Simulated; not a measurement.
Results of LC-ωPBE (PAW) for antifluorite Mg₂Ge.

The run printed, among other lines:

```
WARN output.stress: scf.exx.energy_threshold = 1e-6 eV is looser than the 3e-8 eV advised for a stress under a hybrid functional (1e-8 eV for each atom of the …
Crystal: 3 atoms, lattice volume = 61.954 Å³
Basis set: ecut = 460 eV, 1411 PW (Γ), exchange–correlation on 64×64×64 points (8 copies of the dense FFT grid, shifted against one another)
Bands: 21, of which v1, the nominal top of the filled ones, is band 17 counted from 1 (16 counted from 0)
Symmetry: 48 space group operations
Space group: Fm-3m (ITA 225), of the structure as read, at distance tolerance 4.0e-5 Å
k-points: 29 of 512
SCF iter   1: F=—  HF=-8143.371598 eV  |F-HF|=—  |Δ(HF+E_count)|=         —  Δρ=4.49e-3  dr2=3.07e-2
SCF iter   2: F=—  HF=-8143.363717 eV  |F-HF|=—  |Δ(HF+E_count)|=   7.88e-3  Δρ=1.32e-3  dr2=1.07e-3
  ...
Crystal: 3 atoms, lattice volume = 61.954 Å³
Initial density: handed on by an earlier stage of this run
Functional: x = pbe(κ = 0.804, μ = 0.2195149727645171) + 1 (exact − pbe) at long range (ω = 0.7558904498503081 Å⁻¹), c = pbe(β = 0.06672455060314922)
Crystal: 3 atoms, lattice volume = 61.954 Å³
SCF 3 converged in 7 iterations: F = -8146.946978 eV  dr2 = 1.82e-11
Crystal: 3 atoms, lattice volume = 61.954 Å³
SCF iter   4: F=—  HF=-8146.946981 eV  |F-HF|=—  |Δ(HF+E_count)|=  5.57e-10  Δρ=4.49e-7  dr2=3.05e-10
SCF iter   5: F=-8146.946981 eV  HF=-8146.946981 eV  |F-HF|=3.64e-12  |Δ(HF+E_count)|=  1.06e-10  Δρ=1.02e-7  dr2=5.04e-12
SCF 4 converged in 5 iterations: F = -8146.946981 eV  dr2 = 5.04e-12
Free energy (F): -8146.946981 eV
Internal energy: -8146.946981 eV  (E = F + TS)
E sigma→0 (E₀):  -8146.946981 eV
Fermi energy:    7.063456 eV
--- Stress (GPa, compression-positive) ---
        0.588133       0.000000       0.000000
        0.000000       0.588133      -0.000000
        0.000000       0.000000       0.588133
  P = ⅓ Tr σ = 0.5881 GPa (5.881 kbar)
```

Write an input file that could have produced this run (the log leaves some choices open).

This is not unique; one that fits is 
Input:
```yaml
crystal:
  lattice:
    - [0.0, 3.1405952172, 3.1405952172]
    - [3.1405952172, 0.0, 3.1405952172]
    - [3.1405952172, 3.1405952172, 0.0]
  atoms:
    - { symbol: Mg, position: [0.25, 0.25, 0.25] }
    - { symbol: Mg, position: [0.75, 0.75, 0.75] }
    - { symbol: Ge, position: [0.0, 0.0, 0.0] }
basis:
  ecutwfc: 460
  ecutrho_ratio: 4
  xc_grid: 2
kpoints:
  mp_grid: { grid: [8, 8, 8] }
hamiltonian:
  xc: lc_wpbe
  dispersion: none
  pseudopotentials: { kind: paw }
scf:
  occupations: { method: fermi_dirac, width: 0.01 }
  convergence: { dr2_threshold: 0.0000000003 }
output:
  forces: true
  stress: true
  eigenvalues: true
```

The cell is one volume of an energy–volume scan, off the minimum.

The PAW data were made under PBE.

It cost around 5 core-minutes (rough) of CPU time.

The program is an electronic-structure code.
